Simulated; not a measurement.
## What a trial cell of Zr₃Ni relaxes into

Method: DFT PBE, scalar-relativistic, plane waves, PAW. Cutoff 420 eV, Γ-centred k mesh, Gaussian smearing, collinear spin, first started from parallel moments.

The start puts Zr₃Ni on the BiF3 (D0_3) structure type (Fm-3m, No. 225), with Ni in place of Bi, Zr in place of F, at a guessed volume.

```yaml
crystal:
  lattice:
    - [0.00000, 3.22026, 3.22026]
    - [3.22026, 0.00000, 3.22026]
    - [3.22026, 3.22026, 0.00000]
  atoms:
    - { symbol: Zr, position: [0.50000, 0.50000, 0.50000] }
    - { symbol: Zr, position: [0.25000, 0.25000, 0.25000] }
    - { symbol: Zr, position: [0.75000, 0.75000, 0.75000] }
    - { symbol: Ni, position: [0.00000, 0.00000, 0.00000] }
```

Steps on the 6×6×6 mesh (4 atoms). 3 of 4 steps are shown, and the free energy counts from the last. Trial steps that were taken back and renewals of the plane-wave basis can be among the rows.

```tsv
step	ΔF (meV/atom)	V (Å³/atom)	P (GPa)
1	124.0	16.70	17.97
2	0.9	19.26	-0.45
4	0.0	19.19	-0.02
```

A final relaxation ran on a 12×12×12 mesh. The relaxed crystal, Fm-3m (No. 225):

```
Zr Ni
1.0
     0.00000    3.37221    3.37221
     3.37221    0.00000    3.37221
     3.37221    3.37221    0.00000
Zr Ni
3 1
Direct
  0.50000 0.50000 0.50000
  0.25000 0.25000 0.25000
  0.75000 0.75000 0.75000
  0.00000 0.00000 0.00000
```

For Zr₃Ni, the volume per atom is 19.17 Å³. The density is 7.20 g/cm³, the energy over the elements is 0.04 eV/atom and the gap on the 12×12×12 mesh is 0 eV (a metal). The net moment per atom is 0.00 μB and the largest site moment is 0.00 μB.

Formation energies are uncorrected and refer to the elements' standard structures at the same level.

The final run used a 12×12×12 mesh on its 4-atom cell and 0.10 eV smearing. The k mesh leaves about 4 meV/atom of noise in metals.

A structure relaxed within its symmetry needn't be a true minimum.

Cost: 3 runs of about 3.2 core-minutes in all, on Arm Neoverse V1 (shared hosts).